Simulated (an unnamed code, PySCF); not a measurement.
For zinc-blende AlN (metastable phase), Hartree–Fock (plane waves, hard PAW; the unnamed code) gives:

```
Item                             Result
------------------------------  -------
equilibrium lattice constant a  4.363 Å
bulk modulus                    230 GPa
```

Question: What does CCSD(T) (PySCF, GTH pseudopotentials with an all-electron correction, Gaussian basis) give for the same quantities?

Answer: 
- lattice constant a: 4.383 Å, uncertain by about 0.02 Å (increases by 0.5 %, which is no more than this uncertainty)
- bulk modulus: 207 GPa, uncertain by about 6 GPa (falls by 10 %)

Changes are worked out from the printed values.

Unless a cell is named, each level is at its own relaxed cell (Hartree–Fock 10.38, CCSD(T) 10.53 Å³/atom).
